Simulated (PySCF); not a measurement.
These 2 structures share the formula C4H8O2. Method: PBE0-D3(BJ)/def2-SVP geometry optimisation, gas phase (PySCF). Energies are electronic, without zero-point or thermal terms, for one conformer each. No frequencies were run at this level. Point groups hold within 0.08 Å.

Question: Rank from lowest to highest electronic energy at this level (kcal/mol).
A. `[CH3:1][CH:2]([CH3:3])[C:4](=[O:5])[OH:6]` with C1–C2–C4–O5 3°, C2–C4–O6–H 180° (isobutyric acid)
B. `[CH3:1][CH2:2][C:3](=[O:4])[O:5][CH3:6]` with C1–C2–C3–O4 -4°, C2–C3–O5–C6 179° (methyl propanoate)

Answer: A (0.0), B (10.2).

As drawn, the lower has an O–H bond, which the higher lacks.

| SMILES | E (Eh) | E rel (kcal/mol) | dipole (D) | point group | A, B, C (MHz) |
| --- | --- | --- | --- | --- | --- |
| CC(C)C(=O)O | -307.15132 | 0.0 | 1.59 | C1 | 4937, 3222, 2184 |
| CCC(=O)OC | -307.13500 | 10.2 | 1.67 | near Cs | 9612, 2161, 1825 |

Question: How do the relative energies change in single points at PBE0/pcSseg-1 (no added dispersion term) on the same geometries?

Answer: 
| SMILES | PBE0-D3(BJ)/def2-SVP (kcal/mol) | PBE0/pcSseg-1 (kcal/mol) | shift |
| --- | --- | --- | --- |
| CC(C)C(=O)O | 0.0 | 0.0 | 0.0 |
| CCC(=O)OC | 10.2 | 9.3 | -0.9 |

Each column counts from its own lowest isomer. The order is unchanged; the largest shift is 0.9 kcal/mol.

Wall time of the runs with 14 atoms in the input: PBE0/pcSseg-1 NMR shielding (2 runs), 9.5 to 11 s each; PBE0-D3(BJ)/def2-SVP geometry optimisation (2 runs), 20 to 41 s each. They ran on one thread (processor not recorded). This isn't a like-for-like benchmark.
